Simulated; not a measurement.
The input, for the program:

```yaml
crystal:
  periodic: [false, false, false]
  atoms:
    - {symbol: N, position_ang: [0.300000, 0.095249, -0.383644]}
    - {symbol: C, position_ang: [0.000000, 0.045249, -0.683644]}
    - {symbol: H, position_ang: [0.000000, 0.819260, 1.145797]}
    - {symbol: H, position_ang: [0.000000, -0.923448, -1.186229]}
    - {symbol: H, position_ang: [0.877260, 0.617008, -1.023851]}
    - {symbol: H, position_ang: [-0.877260, 0.617008, -1.023851]}
basis:
  gaussian: {orbitals: cc-pVDZ, point_charges: [{charge: -1.00, position_ang: [5.091, 0.212, -0.003]}]}
total_charge: 1
magnetization: {spin_polarized: false, initial_magnetization: 2}
correlation: {active_space: {ras: {orbitals: [5, 2, 39], electrons: 12, max_holes: 2, max_particles: 2}, fixed_orbitals: true}}
output: {forces: true}
```

```sh
$ dft run in.yaml --threads 1 --pin off --events-out ev --progress --plain --max-ram 2393MiB
```

(1) One thing in this input was set wrong on purpose, beside settings that are merely unusual. What is the gravest fault, and what does the program do?

## Answers

(1) Atoms on top of each other. How the run ends: converged.
```
438 factors; integrals over basis functions are off by at most 9.1e-4 eV
mean field evaluation 1: about -2301.1538 eV, gradient 8.4e1 eV
mean field evaluation 2: about -2301.1677 eV, gradient 8.4e1 eV
mean field evaluation 4: about -2316.2258 eV, gradient 7.7e0 eV
mean field evaluation 8: about -2317.4764 eV, gradient 2.5e0 eV
mean field evaluation 16: about -2319.2228 eV, gradient 1.6e0 eV
mean field evaluation 32: about -2317.8404 eV, gradient 7.1e-6 eV
mean field evaluation 64: about -2317.1773 eV, gradient 2.7e0 eV
mean field -2319.32770922 eV, -85.2337212169 hartree, gradient 1.5e-6 eV, S^2 2.000000; 4 other end points of the search recorded, 0 dependent functions left out
reference -2319.32770922 eV, -85.2337212169 hartree; 9, 7 occupied and 39, 41 virtual orbitals, 438 factors
state -2325.44790795 eV, -85.4586343720 hartree
the calculation of the forces begins
Total energy: -2325.44790795 eV, -85.4586343720 hartree
Atom 0 at     0.300000     0.095249    -0.383644 Å, force   869.528078   135.160249   885.506023 eV/Å
Atom 1 at     0.000000     0.045249    -0.683644 Å, force  -878.928832  -142.931223  -867.127362 eV/Å
Atom 2 at     0.000000     0.819260     1.145797 Å, force     0.016407     0.823284     1.676303 eV/Å
Atom 3 at     0.000000    -0.923448    -1.186229 Å, force    -0.908678    -5.580870    -4.186166 eV/Å
Atom 4 at     0.877260     0.617008    -1.023851 Å, force    14.391286    12.045285   -12.659156 eV/Å
Atom 5 at    -0.877260     0.617008    -1.023851 Å, force    -3.496575     0.515581    -3.187359 eV/Å
Dipole moment:     0.089027    -0.125849     0.328003 e Å
```

Cost: the run behind this (6 atoms in its input) took 10 s of wall time on one thread of Arm Neoverse V1. The host was shared with other jobs. The program was a development build.
